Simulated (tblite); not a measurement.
Compound: C4H6FN.
InChI=1S/C4H6FN/c5-4-1-2-6-3-4/h3-4H,1-2H2/t4-/m0/s1

Computed values, GFN2-xTB/tblite, gas phase, harmonic and unscaled. Errors from tens to a few hundred cm⁻¹ against measured bands are possible.

Harmonic wavenumbers (cm⁻¹): 71.6, 285.1, 378.6, 511.9, 640.8, 779.4, 835.6, 848.1, 910.1, 976.7, 1002.7, 1021.5, 1079.9, 1086.4, 1147.0, 1169.7, 1201.7, 1210.9, 1254.6, 1274.1, 1302.5, 1451.1, 1470.9, 1728.6, 2898.8, 2959.6, 2989.5, 3017.2, 3035.7, 3116.9.

A = 7103, B = 3365, C = 2521 MHz; mass 87.048 u (most abundant isotopes); point group C1, symmetry number 1.

**Question.** What is the zero-point energy?

**Answer.** Half the sum of the wavenumbers: 20829 cm⁻¹ = 249.17 kJ/mol.

**Question.** Entropy at 400 K, 1 bar (ideal gas, RRHO, classical rotation)?

**Answer.** Translation 170.67, rotation 112.79, vibration 58.10: S = 341.6 J/(mol K).

**Question.** And Cp and H(400 K) − H(0)?

**Answer.** Cp = 116.46 J/(mol K), of which vibrations give 83.20 (their classical limit is 30 R = 249.4); H(400 K) − H(0) = 26.81 kJ/mol without the zero-point energy, 13.51 from vibrations.

**Question.** What must be added to the electronic energy to get the Gibbs energy at 400 K and 1 bar?

**Answer.** ZPE + [H(400 K) − H(0)] − T·S = 249.17 + 26.81 − 136.62 = 139.36 kJ/mol.

**Question.** Blend soft modes into free rotors: weight 1/[1 + (100 cm⁻¹/ν̃)⁴] for the oscillator and the rest for a rotor with moment μB/(μ + B), μ = h/(8π²ν), B = 10⁻⁴⁴ kg m². What vibrational entropy results?

**Answer.** 54.11 J/(mol K) in place of 58.10, which changes −T·S at 400 K by +1.60 kJ/mol.

**Question.** How do the functions run with temperature in this model?

**Answer.** 
```csv
T (K),S (J/(mol K)),Cp (J/(mol K)),H − H(0) (kJ/mol),G − H(0) (kJ/mol),ln q(vib)
50,218.0,39.3,1.79,-9.11,0.14
100,246.8,44.7,3.88,-20.79,0.46
298.15,311.7,87.5,16.41,-76.54,1.96
373.15,333.7,109.1,23.78,-100.75,2.66
500,370.3,141.3,39.74,-145.41,3.99
750,436.6,185.1,80.99,-246.46,6.92
1000,493.9,212.4,130.93,-362.95,9.90
```

q(vib) and H(0) count from the zero-point level.

Hindered rotation and anharmonicity are outside this model. The structure is chiral; the term R ln 2 for an equal mix with its mirror image is left out.
